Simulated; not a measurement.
Rock-salt VC

Method: PBEsol (plane waves, PAW).

Run with plane-wave cutoff 500 eV, 16×16×1 k mesh (along the axes of the cell as run), Fermi–Dirac smearing 0.05 eV, scalar-relativistic PAW data made under PBE.

Cell: relaxed at this level.

```
Item                                  Value
--------------------------------  ---------
surface energy of the (100) face  1.49 J/m²
work function of the (100) face     4.33 eV
```

The slab of 12 atoms is relaxed and unreconstructed.

Computed values are for the static lattice.

The result took around 7 core-minutes (rough).
